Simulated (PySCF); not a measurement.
**NEVPT2(10,10)/6-31G(d) (spherical functions, max memory mb 1860) run of CH2F2 (difluoromethane)**

What is the vertical ionisation energy of CH2F2 (difluoromethane) at NEVPT2(10,10)/6-31G* (spherical functions, max memory mb 1860)? Input form: a Python script.

The results are computed with PySCF 2.14.0.

**1. Starting point**

The species is CH2F2 (5 atoms), meant as a singlet with charge 0. As SMILES, `FCF`. The shape is that of a PBE0-D4/def2-TZVP optimisation.

Bond lengths: F1–C2 1.351 Å, C2–F3 1.351 Å, C2–H4 1.093 Å, C2–H5 1.094 Å. Angles: F1–C2–F3 108.6°, F1–C2–H4 108.8°, F1–C2–H5 108.8°, F3–C2–H4 108.8°, F3–C2–H5 108.8°, H4–C2–H5 113.0°.

**2. A single-point energy at NEVPT2(10,10)/6-31G(d) (spherical functions, max memory mb 1860)**

job.py

```python
import numpy
from pyscf import gto, scf, mp, mcscf, mrpt

mol = gto.M(
    atom='''
F     -2.028243     0.361316     1.319596
C      0.019086    -0.031936    -0.155524
F      2.060746    -0.338639     1.347753
H     -0.269664    -1.762926    -1.246274
H      0.312372     1.633101    -1.343784
''',
    charge=0,
    verbose=3,
    unit='bohr',
    basis='6-31g*',
    max_memory=1860,
)

mf = mol.RHF()
mf.conv_tol = 1e-10
mf.kernel()
if not mf.converged:
    mf = mf.newton().run(mf.mo_coeff, mf.mo_occ)

pt = mp.MP2(scf.addons.convert_to_uhf(mf)).run()
noons, natorbs = mcscf.addons.make_natural_orbitals(pt)
print('natural occupations', numpy.round(noons[:40], 4))
cas = mcscf.CASSCF(mf, 10, 10)
cas.fix_spin_(ss=0.0)
cas.natorb = True
cas.kernel(natorbs)
e_pt2 = mrpt.NEVPT(cas).kernel()
e_final = cas.e_tot + e_pt2
print('Final energy', e_final)
```

Command:

```bash
$ OMP_NUM_THREADS=1 python job.py
```

What it wrote:

```text
converged SCF energy = -237.893113777569
E(UMP2) = -238.363289797948  E_corr = -0.470176020378558
E(SCS-UMP2) = -238.34761870718  E_corr = -0.454504929611023
natural occupations [1.9999e+00 1.9999e+00 1.9998e+00 1.9911e+00 1.9903e+00 1.9815e+00
 1.9790e+00 1.9766e+00 1.9765e+00 1.9745e+00 1.9744e+00 1.9656e+00
 1.9628e+00 3.3200e-02 2.9200e-02 2.0400e-02 1.7800e-02 1.5200e-02
 1.2800e-02 1.2000e-02 1.1800e-02 8.5000e-03 8.3000e-03 5.0000e-03
 4.9000e-03 4.7000e-03 4.7000e-03 4.6000e-03 4.1000e-03 3.8000e-03
 3.7000e-03 3.6000e-03 3.5000e-03 3.4000e-03 2.1000e-03 2.1000e-03
 1.5000e-03 1.4000e-03 1.3000e-03 1.1000e-03]
CASSCF energy = -238.040592893465
CASCI E = -238.040592893465  E(CI) = -30.1271667529018  S^2 = 0.0000000
Sr    (-1)',   E = -0.01085947595789
Si    (+1)',   E = -0.00126994369905
Sijrs (0)  ,   E = -0.07797657371084
Sijr  (+1) ,   E = -0.00892952256753
Srsi  (-1) ,   E = -0.04887472824259
Srs   (-2) ,   E = -0.05484620124927
Sij   (+2) ,   E = -0.00272677276352
Sir   (0)' ,   E = -0.09485370516168
Nevpt2 Energy = -0.300336923352373
Final energy -238.34092981681783
```

Run time: 88 s. Hardware: 1 thread of Arm Neoverse V1, shared host; peak memory 0.18 GiB.

**3. The doublet cation at the same level**

input.xyz

```xyz
5
CH2F2
F     -1.073300     0.191200     0.698300
C      0.010100    -0.016900    -0.082300
F      1.090500    -0.179200     0.713200
H     -0.142700    -0.932900    -0.659500
H      0.165300     0.864200    -0.711100
```

input.py

```python
import numpy
from pyscf import gto, scf, mp, mcscf, mrpt

mol = gto.M(
    atom='input.xyz',
    verbose=4,
    max_memory=1860,
    charge=1,
    basis='6-31g*',
    spin=1,
)

hf = scf.ROHF(mol)
hf.conv_tol = 1e-10
hf.kernel()
if not hf.converged:
    hf = hf.newton().run(hf.mo_coeff, hf.mo_occ)

pt = mp.MP2(scf.addons.convert_to_uhf(hf)).run()
noons, natorbs = mcscf.addons.make_natural_orbitals(pt)
print('natural occupations', numpy.round(noons[:40], 4))
cas = mcscf.CASSCF(hf, 10, 9)
cas.fix_spin_(ss=0.75)
cas.natorb = True
cas.kernel(natorbs)
e_pt2 = mrpt.NEVPT(cas).kernel()
energy = cas.e_tot + e_pt2
print(f'total energy: {energy:.8f} hartree')
```

Command:

```bash
$ OMP_NUM_THREADS=1 python input.py
```

What it wrote:

```text
PySCF version 2.14.0

[INPUT] num. atoms = 5
[INPUT] num. electrons = 25
[INPUT] charge = 1
[INPUT] spin (= nelec alpha-beta = 2S) = 1
[INPUT] symmetry False subgroup None
[INPUT] Mole.unit = angstrom
[INPUT] Symbol           X                Y                Z      unit          X                Y                Z       unit  Magmom
[INPUT]  1 F     -1.073300000000   0.191200000000   0.698300000000 AA   -2.028243049496   0.361315635017   1.319595752784 Bohr   0.0
[INPUT]  2 C      0.010100000000  -0.016900000000  -0.082300000000 AA    0.019086233858  -0.031936371505  -0.155524460052 Bohr   0.0
[INPUT]  3 F      1.090500000000  -0.179200000000   0.713200000000 AA    2.060746338838  -0.338638921522   1.347752672040 Bohr   0.0
[INPUT]  4 H     -0.142700000000  -0.932900000000  -0.659500000000 AA   -0.269663917975  -1.762925501607  -1.246274379151 Bohr   0.0
[INPUT]  5 H      0.165300000000   0.864200000000  -0.711100000000 AA    0.312371728391   1.633101316849  -1.343784247178 Bohr   0.0

nuclear repulsion = 77.4682105673984
number of shells = 22
number of NR pGTOs = 89
number of NR cGTOs = 46
basis = 6-31g*
ecp = {}

******** <class 'pyscf.scf.rohf.ROHF'> ********
method = ROHF
initial guess = minao
damping factor = 0
level_shift factor = 0
DIIS = <class 'pyscf.scf.diis.CDIIS'>
diis_start_cycle = 1
diis_space = 8
diis_damp = 0
SCF conv_tol = 1e-10
SCF conv_tol_grad = None
SCF max_cycles = 50
direct_scf = True
direct_scf_tol = 1e-13
num. doubly occ = 12  num. singly occ = 1
Set gradient conv threshold to 1e-05
init E= -238.079791080373
  HOMO = -0.371730179081059  LUMO = 0.222023061430469  gap/eV = 16.15685
cycle= 1 E= -237.211548776715  delta_E= 0.868  |g|= 0.825  |ddm|= 1.26
  HOMO = -0.786997630099281  LUMO = -0.135241162770431  gap/eV = 17.73520
cycle= 2 E= -237.304164743089  delta_E= -0.0926  |g|= 0.681  |ddm|= 0.657
  HOMO = -0.730923219314236  LUMO = -0.0490804839746324  gap/eV = 18.55389
cycle= 3 E= -237.391097152471  delta_E= -0.0869  |g|= 0.076  |ddm|= 0.282
  HOMO = -0.694105582113409  LUMO = -0.0363622200257256  gap/eV = 17.89811
cycle= 4 E= -237.392316421923  delta_E= -0.00122  |g|= 0.018  |ddm|= 0.0391
  HOMO = -0.693064998170617  LUMO = -0.0356202141568862  gap/eV = 17.88998
cycle= 5 E= -237.392461885249  delta_E= -0.000145  |g|= 0.00456  |ddm|= 0.0171
  HOMO = -0.694092984535128  LUMO = -0.0361991026687396  gap/eV = 17.90220
cycle= 6 E= -237.392475414565  delta_E= -1.35e-05  |g|= 0.00126  |ddm|= 0.00559
  HOMO = -0.69390414632804  LUMO = -0.0361763135280992  gap/eV = 17.89769
cycle= 7 E= -237.392477827148  delta_E= -2.41e-06  |g|= 0.000915  |ddm|= 0.00215
  HOMO = -0.694001353766856  LUMO = -0.0362939729785245  gap/eV = 17.89713
cycle= 8 E= -237.392478869515  delta_E= -1.04e-06  |g|= 0.000452  |ddm|= 0.00155
  HOMO = -0.694052404908172  LUMO = -0.0363661440012462  gap/eV = 17.89655
cycle= 9 E= -237.392479147258  delta_E= -2.78e-07  |g|= 0.000209  |ddm|= 0.000924
  HOMO = -0.694070378842628  LUMO = -0.0363954944795557  gap/eV = 17.89625
cycle= 10 E= -237.392479188906  delta_E= -4.16e-08  |g|= 6.99e-05  |ddm|= 0.000357
  HOMO = -0.694080898022308  LUMO = -0.0364126300460725  gap/eV = 17.89607
cycle= 11 E= -237.392479194775  delta_E= -5.87e-09  |g|= 1.12e-05  |ddm|= 0.000177
  HOMO = -0.694081601172638  LUMO = -0.0364143996528559  gap/eV = 17.89604
cycle= 12 E= -237.392479194918  delta_E= -1.43e-10  |g|= 9.53e-06  |ddm|= 2.42e-05
  HOMO = -0.694081417753261  LUMO = -0.0364142338958304  gap/eV = 17.89604
cycle= 13 E= -237.392479194999  delta_E= -8.11e-11  |g|= 9.66e-06  |ddm|= 1.19e-05
  HOMO = -0.69408143009713  LUMO = -0.0364142652471382  gap/eV = 17.89604
Extra cycle  E= -237.392479195073  delta_E= -7.37e-11  |g|= 4.61e-06  |ddm|= 9.96e-06
converged SCF energy = -237.392479195073

******** <class 'pyscf.mp.ump2.UMP2'> ********
nocc = (np.int64(13), np.int64(12)), nmo = (46, 46)
E(UMP2) = -237.893820461757  E_corr = -0.501341266683958
E(SCS-UMP2) = -237.871236164867  E_corr = -0.478756969793881
E_corr(same-spin) = -0.141752942569463
E_corr(oppo-spin) = -0.359588324114494
natural occupations [1.9999e+00 1.9999e+00 1.9998e+00 1.9905e+00 1.9896e+00 1.9796e+00
 1.9747e+00 1.9718e+00 1.9662e+00 1.9575e+00 1.9552e+00 1.9535e+00
 1.0236e+00 4.3000e-02 3.8600e-02 1.9200e-02 1.9100e-02 1.4500e-02
 1.3500e-02 1.0700e-02 8.4000e-03 8.3000e-03 8.2000e-03 4.6000e-03
 4.6000e-03 4.5000e-03 4.4000e-03 4.2000e-03 3.9000e-03 3.6000e-03
 3.5000e-03 3.4000e-03 3.2000e-03 3.1000e-03 2.2000e-03 1.7000e-03
 1.3000e-03 1.2000e-03 1.2000e-03 1.1000e-03]

******** <class 'pyscf.mcscf.mc1step.CASSCF'> ********
CAS (5e+4e, 10o), ncore = 8, nvir = 28
max_cycle_macro = 50
max_cycle_micro = 4
conv_tol = 1e-07
conv_tol_grad = None
orbital rotation max_stepsize = 0.02
orbital rotation threshold for CI restart = 0.01
augmented hessian ah_max_cycle = 30
augmented hessian ah_conv_tol = 1e-12
augmented hessian ah_linear dependence = 1e-14
augmented hessian ah_level shift = 1e-08
augmented hessian ah_start_tol = 2.5
augmented hessian ah_start_cycle = 3
augmented hessian ah_grad_trust_region = 3
kf_trust_region = 3
kf_interval = 4
ci_response_space = 4
ci_grad_trust_region = 3
with_dep4 0
natorb = True
canonicalization = True
sorting_mo_energy = False
ao2mo_level = 2
internal_rotation = False
******** <class 'pyscf.fci.addons.SpinPenaltyFCISolver'> ********
max. cycles = 50
conv_tol = 1e-08
davidson only = True
linear dependence = 1e-12
level shift = 0.001
max iter space = 12
nroots = 1
pspace_size = 400
spin = None
CASCI E = -237.523872067529  S^2 = 0.7500000
Set conv_tol_grad to 0.000316228
macro iter   1 ( 21 JK    4 micro), CASSCF E = -237.535629578891  dE = -1.17575114e-02  S^2 = 0.7500000
               |grad[o]|=0.083  |grad[c]|=0.0411  |ddm|=0.0134  |maxRot[o]|=0.262
macro iter   2 ( 19 JK    4 micro), CASSCF E = -237.536399512585  dE = -7.69933694e-04  S^2 = 0.7500000
               |grad[o]|=0.0201  |grad[c]|=0.007  |ddm|=0.00782  |maxRot[o]|=0.267
macro iter   3 ( 17 JK    4 micro), CASSCF E = -237.536412348752  dE = -1.28361673e-05  S^2 = 0.7500000
               |grad[o]|=0.00207  |grad[c]|=0.000801  |ddm|=0.00134  |maxRot[o]|=0.017
macro iter   4 ( 21 JK    4 micro), CASSCF E = -237.536600400418  dE = -1.88051666e-04  S^2 = 0.7500000
               |grad[o]|=0.000159  |grad[c]|=0.0102  |ddm|=0.000619  |maxRot[o]|=0.226
macro iter   5 ( 21 JK    4 micro), CASSCF E = -237.537574077343  dE = -9.73676925e-04  S^2 = 0.7500000
               |grad[o]|=0.00135  |grad[c]|=0.0119  |ddm|=0.00152  |maxRot[o]|=0.314
macro iter   6 ( 21 JK    4 micro), CASSCF E = -237.539575740917  dE = -2.00166357e-03  S^2 = 0.7500000
               |grad[o]|=0.00364  |grad[c]|=0.0126  |ddm|=0.00252  |maxRot[o]|=0.314
macro iter   7 ( 21 JK    4 micro), CASSCF E = -237.541784947657  dE = -2.20920674e-03  S^2 = 0.7500000
               |grad[o]|=0.00558  |grad[c]|=0.0103  |ddm|=0.00332  |maxRot[o]|=0.314
macro iter   8 ( 17 JK    4 micro), CASSCF E = -237.542515937305  dE = -7.30989648e-04  S^2 = 0.7500000
               |grad[o]|=0.0046  |grad[c]|=0.00603  |ddm|=0.00342  |maxRot[o]|=0.237
macro iter   9 ( 15 JK    4 micro), CASSCF E = -237.542537410447  dE = -2.14731421e-05  S^2 = 0.7500000
               |grad[o]|=0.00127  |grad[c]|=0.00176  |ddm|=0.00453  |maxRot[o]|=0.0333
macro iter  10 ( 15 JK    4 micro), CASSCF E = -237.542561363777  dE = -2.39533299e-05  S^2 = 0.7500000
               |grad[o]|=0.000992  |grad[c]|=0.00201  |ddm|=0.0054  |maxRot[o]|=0.0526
macro iter  11 ( 12 JK    4 micro), CASSCF E = -237.542582954163  dE = -2.15903860e-05  S^2 = 0.7500000
               |grad[o]|=0.00121  |grad[c]|=0.00165  |ddm|=0.00549  |maxRot[o]|=0.0399
macro iter  12 ( 10 JK    4 micro), CASSCF E = -237.542596508083  dE = -1.35539195e-05  S^2 = 0.7500000
               |grad[o]|=0.001  |grad[c]|=0.00129  |ddm|=0.00468  |maxRot[o]|=0.0289
macro iter  13 ( 10 JK    4 micro), CASSCF E = -237.542602670836  dE = -6.16275355e-06  S^2 = 0.7500000
               |grad[o]|=0.00074  |grad[c]|=0.00077  |ddm|=0.00347  |maxRot[o]|=0.0181
macro iter  14 (  6 JK    2 micro), CASSCF E = -237.542604075012  dE = -1.40417561e-06  S^2 = 0.7500000
               |grad[o]|=0.000439  |grad[c]|=0.00059  |ddm|=0.00138  |maxRot[o]|=0.00526
macro iter  15 ( 13 JK    4 micro), CASSCF E = -237.542605074974  dE = -9.99962197e-07  S^2 = 0.7500000
               |grad[o]|=0.000282  |grad[c]|=0.000338  |ddm|=0.00145  |maxRot[o]|=0.00682
macro iter  16 (  3 JK    1 micro), CASSCF E = -237.542605196977  dE = -1.22002774e-07  S^2 = 0.7500000
               |grad[o]|=0.000174  |grad[c]|=0.000206  |ddm|=0.000279  |maxRot[o]|=0.001
macro iter  17 (  3 JK    1 micro), CASSCF E = -237.542605275145  dE = -7.81681706e-08  S^2 = 0.7500000
               |grad[o]|=0.000109  |grad[c]|=0.000185  |ddm|=0.000211  |maxRot[o]|=0.00089
1-step CASSCF converged in  17 macro (245 JK  60 micro) steps
CASSCF canonicalization
Natural occ [1.97828522 1.96931736 1.96574944 1.96156367 1.02230921 0.03961866
 0.02988042 0.01626111 0.01085811 0.00615678]
Natural orbital (expansion on meta-Lowdin AOs) in CAS space
               #1        #2        #3        #4        #5
0 F 1s          -0.00021  -0.00099   0.00009  -0.00093   0.00001
0 F 2s          -0.01133   0.04029  -0.01885   0.04642  -0.00108
0 F 3s          -0.00419  -0.01805   0.00263  -0.01570  -0.00114
0 F 2px          0.10557   0.43323  -0.01793   0.53625  -0.08958
0 F 2py          0.43351  -0.13345   0.70253   0.04830  -0.51806
0 F 2pz         -0.06463  -0.37692   0.00686  -0.30419   0.04938
0 F 3px         -0.00559  -0.02363   0.00169  -0.00651  -0.00083
0 F 3py         -0.02425   0.00488   0.00112   0.00237  -0.00772
0 F 3pz          0.00414  -0.00395  -0.00355   0.01917   0.00048
0 F 3dxy         0.01217  -0.00957   0.02179  -0.00448  -0.01537
0 F 3dyz        -0.00914   0.00722  -0.01856   0.00193   0.00670
0 F 3dz^2        0.00100   0.00206   0.00276  -0.00255  -0.00159
0 F 3dxz        -0.00607  -0.03344   0.00281  -0.03226   0.00299
0 F 3dx2-y2      0.00615   0.02013   0.00188   0.02406  -0.00566
1 C 1s           0.00166  -0.00006  -0.00000   0.00000   0.00005
1 C 2s           0.15221   0.23953   0.00000  -0.00001   0.01768
[... 22 lines of this table left out ...]
2 F 3dyz        -0.01082  -0.00432   0.01683   0.00902   0.00752
2 F 3dz^2        0.00111   0.00287  -0.00262   0.00179  -0.00163
2 F 3dxz         0.00265   0.03417   0.00901  -0.03143  -0.00052
2 F 3dx2-y2     -0.00286   0.02122   0.01205  -0.02116   0.00522
3 H 1s          -0.17750  -0.08523   0.00003   0.00002  -0.31761
3 H 2s           0.02845   0.00538  -0.00000  -0.00000   0.04193
4 H 1s           0.36007  -0.09235  -0.00008   0.00000   0.38026
4 H 2s          -0.06261   0.00752   0.00001   0.00000  -0.05406
               #6        #7        #8        #9        #10
0 F 1s           0.00020  -0.00028  -0.00000   0.00003  -0.00003
0 F 2s          -0.18864   0.18312   0.00897  -0.00509   0.01158
0 F 3s          -0.07631   0.06645  -0.00204   0.00621   0.00265
0 F 2px         -0.31795   0.19777  -0.00172  -0.00365   0.00663
0 F 2py          0.05473  -0.03663  -0.08731   0.01603  -0.05517
0 F 2pz          0.13198  -0.24517   0.00927   0.00544   0.01179
0 F 3px          0.13091  -0.18810   0.04903  -0.07948  -0.07669
0 F 3py         -0.03272   0.01609   0.39449  -0.65755  -0.41755
0 F 3pz         -0.11899   0.09741  -0.02931   0.03770   0.05089
0 F 3dxy        -0.00273  -0.00193   0.04683  -0.08480  -0.05361
0 F 3dyz         0.00074   0.00297  -0.01612   0.08015   0.02497
0 F 3dz^2        0.00581   0.00564   0.00292  -0.00484  -0.00171
0 F 3dxz        -0.00608   0.01956  -0.00622   0.01369   0.01371
0 F 3dx2-y2      0.01223  -0.01608   0.00596  -0.02231  -0.02429
1 C 1s          -0.00076   0.00000  -0.00014  -0.00000  -0.00027
1 C 2s           0.50961  -0.00006   0.07068   0.00000   0.12900
[... 22 lines of this table left out ...]
2 F 3dyz        -0.00135  -0.00946  -0.01785  -0.08126   0.02890
2 F 3dz^2        0.00595  -0.00520   0.00300   0.00484  -0.00193
2 F 3dxz         0.00601   0.01776   0.00020  -0.01415  -0.00452
2 F 3dx2-y2      0.01116   0.01110  -0.02470  -0.03546   0.01472
3 H 1s          -0.02780   0.00000   0.29770   0.00001   0.15571
3 H 2s          -0.00064  -0.00000  -0.02583  -0.00001   0.07342
4 H 1s          -0.06793   0.00001  -0.48143  -0.00001  -0.48080
4 H 2s           0.00040  -0.00000   0.06961   0.00001  -0.02151
<CAS-nat-orb|mo-hf>  9      9        0.96786387
<CAS-nat-orb|mo-hf>  10     6        0.43068432
<CAS-nat-orb|mo-hf>  10     7       -0.56812338
<CAS-nat-orb|mo-hf>  10     11      -0.59365533
<CAS-nat-orb|mo-hf>  11     12       0.97597118
<CAS-nat-orb|mo-hf>  12     8        0.84065298
<CAS-nat-orb|mo-hf>  13     13       0.99081866
<CAS-nat-orb|mo-hf>  14     17       0.75993162
<CAS-nat-orb|mo-hf>  14     18      -0.54255121
<CAS-nat-orb|mo-hf>  15     15       0.70856871
<CAS-nat-orb|mo-hf>  15     19      -0.59318760
<CAS-nat-orb|mo-hf>  16     16       0.62051877
<CAS-nat-orb|mo-hf>  16     20       0.40893135
<CAS-nat-orb|mo-hf>  16     22       0.42096888
<CAS-nat-orb|mo-hf>  16     30      -0.43792922
<CAS-nat-orb|mo-hf>  17     25       0.97279227
<CAS-nat-orb|mo-hf>  18     16       0.42547618
<CAS-nat-orb|mo-hf>  18     20      -0.62566934
CASSCF energy = -237.542605275145
CASCI E = -237.542605275145  E(CI) = -26.0936546653200  S^2 = 0.7500000

******** <class 'pyscf.mrpt.nevpt2.NEVPT'> ********
NEVPT2 (5e+4e, 10o), ncore = 8, nvir = 28
root = 0
Natural occ [1.97828522 1.96931736 1.96574944 1.96156367 1.02230921 0.03961866
 0.02988042 0.01626111 0.01085811 0.00615678]
Natural orbital (expansion on meta-Lowdin AOs) in CAS space
               #1        #2        #3        #4        #5
0 F 1s          -0.00021  -0.00099   0.00009  -0.00093   0.00001
0 F 2s          -0.01133   0.04029  -0.01885   0.04642  -0.00108
0 F 3s          -0.00419  -0.01805   0.00263  -0.01570  -0.00114
0 F 2px          0.10557   0.43323  -0.01793   0.53625  -0.08958
0 F 2py          0.43351  -0.13345   0.70253   0.04830  -0.51806
0 F 2pz         -0.06463  -0.37692   0.00686  -0.30419   0.04938
0 F 3px         -0.00559  -0.02363   0.00169  -0.00651  -0.00083
0 F 3py         -0.02425   0.00488   0.00112   0.00237  -0.00772
0 F 3pz          0.00414  -0.00395  -0.00355   0.01917   0.00048
0 F 3dxy         0.01217  -0.00957   0.02179  -0.00448  -0.01537
0 F 3dyz        -0.00914   0.00722  -0.01856   0.00193   0.00670
0 F 3dz^2        0.00100   0.00206   0.00276  -0.00255  -0.00159
0 F 3dxz        -0.00607  -0.03344   0.00281  -0.03226   0.00299
0 F 3dx2-y2      0.00615   0.02013   0.00188   0.02406  -0.00566
1 C 1s           0.00166  -0.00006  -0.00000   0.00000   0.00005
1 C 2s           0.15221   0.23953   0.00000  -0.00001   0.01768
[... 22 lines of this table left out ...]
2 F 3dyz        -0.01082  -0.00432   0.01683   0.00902   0.00752
2 F 3dz^2        0.00111   0.00287  -0.00262   0.00179  -0.00163
2 F 3dxz         0.00265   0.03417   0.00901  -0.03143  -0.00052
2 F 3dx2-y2     -0.00286   0.02122   0.01205  -0.02116   0.00522
3 H 1s          -0.17750  -0.08523   0.00003   0.00002  -0.31761
3 H 2s           0.02845   0.00538  -0.00000  -0.00000   0.04193
4 H 1s           0.36007  -0.09235  -0.00008   0.00000   0.38026
4 H 2s          -0.06261   0.00752   0.00001   0.00000  -0.05406
               #6        #7        #8        #9        #10
0 F 1s           0.00020  -0.00028  -0.00000   0.00003  -0.00003
0 F 2s          -0.18864   0.18312   0.00897  -0.00509   0.01158
0 F 3s          -0.07631   0.06645  -0.00204   0.00621   0.00265
0 F 2px         -0.31795   0.19777  -0.00172  -0.00365   0.00663
0 F 2py          0.05473  -0.03663  -0.08731   0.01603  -0.05517
0 F 2pz          0.13198  -0.24517   0.00927   0.00544   0.01179
0 F 3px          0.13091  -0.18810   0.04903  -0.07948  -0.07669
0 F 3py         -0.03272   0.01609   0.39449  -0.65755  -0.41755
0 F 3pz         -0.11899   0.09741  -0.02931   0.03770   0.05089
0 F 3dxy        -0.00273  -0.00193   0.04683  -0.08480  -0.05361
0 F 3dyz         0.00074   0.00297  -0.01612   0.08015   0.02497
0 F 3dz^2        0.00581   0.00564   0.00292  -0.00484  -0.00171
0 F 3dxz        -0.00608   0.01956  -0.00622   0.01369   0.01371
0 F 3dx2-y2      0.01223  -0.01608   0.00596  -0.02231  -0.02429
1 C 1s          -0.00076   0.00000  -0.00014  -0.00000  -0.00027
1 C 2s           0.50961  -0.00006   0.07068   0.00000   0.12900
[... 22 lines of this table left out ...]
2 F 3dyz        -0.00135  -0.00946  -0.01785  -0.08126   0.02890
2 F 3dz^2        0.00595  -0.00520   0.00300   0.00484  -0.00193
2 F 3dxz         0.00601   0.01776   0.00020  -0.01415  -0.00452
2 F 3dx2-y2      0.01116   0.01110  -0.02470  -0.03546   0.01472
3 H 1s          -0.02780   0.00000   0.29770   0.00001   0.15571
3 H 2s          -0.00064  -0.00000  -0.02583  -0.00001   0.07342
4 H 1s          -0.06793   0.00001  -0.48143  -0.00001  -0.48080
4 H 2s           0.00040  -0.00000   0.06961   0.00001  -0.02151
<CAS-nat-orb|mo-hf>  9      9        0.96786387
<CAS-nat-orb|mo-hf>  10     6        0.43068432
<CAS-nat-orb|mo-hf>  10     7       -0.56812338
<CAS-nat-orb|mo-hf>  10     11      -0.59365533
<CAS-nat-orb|mo-hf>  11     12       0.97597118
<CAS-nat-orb|mo-hf>  12     8        0.84065298
<CAS-nat-orb|mo-hf>  13     13       0.99081866
<CAS-nat-orb|mo-hf>  14     17       0.75993162
<CAS-nat-orb|mo-hf>  14     18      -0.54255121
<CAS-nat-orb|mo-hf>  15     15       0.70856871
<CAS-nat-orb|mo-hf>  15     19      -0.59318760
<CAS-nat-orb|mo-hf>  16     16       0.62051877
<CAS-nat-orb|mo-hf>  16     20       0.40893135
<CAS-nat-orb|mo-hf>  16     22       0.42096888
<CAS-nat-orb|mo-hf>  16     30      -0.43792922
<CAS-nat-orb|mo-hf>  17     25       0.97279227
<CAS-nat-orb|mo-hf>  18     16       0.42547618
<CAS-nat-orb|mo-hf>  18     20      -0.62566934
Sr    (-1)',   E = -0.02071615053823
Si    (+1)',   E = -0.01013673736458
Sijrs (0)  ,   E = -0.06851446208682
Sijr  (+1) ,   E = -0.01345488483309
Srsi  (-1) ,   E = -0.05966087501266
Srs   (-2) ,   E = -0.03467051927576
Sij   (+2) ,   E = -0.00361363227216
Sir   (0)' ,   E = -0.11932168988881
Nevpt2 Energy = -0.330088951272126
total energy: -237.87269423 hartree
```

Wall time 54 s (1 thread of Arm Neoverse V1, shared host); peak memory 0.18 GiB.

**4. What came out**

Level: NEVPT2(10,10)/6-31G* (spherical functions, max memory mb 1860).

| quantity | value |
| --- | --- |
| singlet CH2F2: total energy | -238.34093 Eh |
| singlet CH2F2: dipole moment (Hartree–Fock density) | 2.10 D |
| singlet CH2F2: HOMO energy (Hartree–Fock orbitals) | -14.33 eV |
| singlet CH2F2: LUMO energy (Hartree–Fock orbitals) | 6.79 eV |
| singlet CH2F2: HOMO–LUMO gap (Hartree–Fock orbitals) | 21.13 eV |
| doublet cation: total energy | -237.87269 Eh |
| vertical ionisation energy (to the doublet cation) | 12.741 eV |

What this shows: Removing an electron at fixed nuclei costs 12.74 eV (1229 kJ/mol). Mulliken charges (singlet CH2F2) of the mean-field density run from -0.42 on F3 to +0.54 on C2; they depend strongly on the basis.
